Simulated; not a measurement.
We consider 2H WS2, described by PBE-D3(BJ) (plane waves, PAW).

**Question.** What does this level give for the interlayer binding energy, layer repeat distance and gap between the layers?

**Answer.** 
- interlayer binding energy: 34.9 meV/Å²
- layer repeat distance: 6.070 Å
- gap between the layers: 2.920 Å

Spin–orbit coupling is not included.

The computed numbers hold no vibrational or temperature effects.
